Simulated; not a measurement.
Input (B3LYP-D3(BJ)/def2-TZVP):

Input:
```yaml
crystal:
  periodic: [false, false, false]
  atoms:
    - {symbol: C, position_ang: [0.26028558, 0.04299439, -0.21408342]}
    - {symbol: O, position_ang: [0.45196369, 0.10638452, 0.94856807]}
    - {symbol: H, position_ang: [-0.68859204, -0.17611612, -0.72170587]}
basis:
  gaussian:
    orbitals: def2-TZVP
hamiltonian:
  xc: b3lyp
  dispersion: d3bj
magnetization: {spin_polarized: true, initial_magnetization: 1}
relax: {f_tol: 0.002, max_steps: 150}
```

End of the output:

```
the calculation of the forces begins
reference -3099.48887536 eV, -113.9041152603 hartree; 8, 7 occupied and 60, 61 virtual orbitals, 375 factors
relax step   5: F+E_penalty+E_count = -3099.52136793 eV  Δ(F+E_penalty+E_count) = -5.169e-6 eV  max|allowed force component| = 1.596e-3 eV/Å  Δτ_max = 0.0003 Å  (35 SCF iters, accepted)
integrals: 0.01 GiB planned
375 factors; their error is unknown
mean field: 0.15 GiB planned
mean field evaluation 64: about -3099.4887 eV, gradient 2.0e-4 eV
mean field -3099.48870344 eV, -113.9041089426 hartree, gradient 3.6e-5 eV, S^2 0.753416; 1 other end points of the search recorded, 0 dependent functions left out
the calculation of the forces begins
reference -3099.48887536 eV, -113.9041152603 hartree; 8, 7 occupied and 60, 61 virtual orbitals, 375 factors
Total energy: -3099.52153984 eV, -113.9053156581 hartree
Atom 0 at     0.283017     0.047985    -0.216272 Å, force    -0.001538    -0.000323     0.000969 eV/Å
Atom 1 at     0.440398     0.103736     0.943597 Å, force    -0.000058    -0.000042    -0.001592 eV/Å
Atom 2 at    -0.699758    -0.178458    -0.714546 Å, force     0.001596     0.000364     0.000623 eV/Å
Dipole moment:    -0.230692    -0.055366    -0.239579 e Å
```

It need not be the lowest isomer of its formula.
